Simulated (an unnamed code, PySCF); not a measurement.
Gas-phase reaction in SMILES: C/C=C/C → C1CCC1 [cyclobutane]
Structures are relaxed separately at B3LYP-D3(BJ)/def2-TZVP in the unnamed code, one conformer each, not searched for the lowest. Frequencies are from PySCF.

Quantity: isomerisation energy (enthalpy at 298 K, with B3LYP-D3(BJ) rigid-rotor harmonic-oscillator terms), in kcal/mol. Valence correlation only, unless marked. Spin-orbit coupling is left out. Non-relativistic. CBS marks a two-point X^-3 extrapolation of the correlation energy; Hartree-Fock from the larger set. [CCSD(T)-MP2]/basis is that difference in the basis named.

From measured enthalpies of formation at 298 K: 9.5 kcal/mol (C/C=C/C -2.7, ATcT 1.112; C1CCC1 6.8, G2/97 table). It holds spin-orbit effects, and any other conformers, which the calculations lack, and core correlation, which the frozen-core levels lack. This is an older compilation, not checked against later work.

```tsv
level	program	isomerisation energy (kcal/mol)	error against measurement
HF/STO-3G	unnamed code	-16.4	-25.9
r2SCAN-D4/def2-TZVPD	unnamed code + dftd4	9.5	0.0
PBE0/6-31G*	unnamed code	4.1	-5.4
r2SCAN0/def2-TZVPD	unnamed code	7.8	-1.7
LC-wPBE-D4/def2-TZVPD	unnamed code + dftd4	2.9	-6.6
LC-wPBE/def2-TZVPD	unnamed code	3.4	-6.1
RI-MP2/CBS(cc-pVTZ,cc-pVQZ)	unnamed code	7.3	-2.2
CCSD/STO-3G	unnamed code	-5.7	-15.2
CCSD(T)/6-31G*	unnamed code	7.9	-1.6
RI-MP2/CBS(cc-pVTZ,cc-pVQZ)+[CCSD(T)-MP2]/cc-pVTZ	unnamed code	8.8	-0.7
```
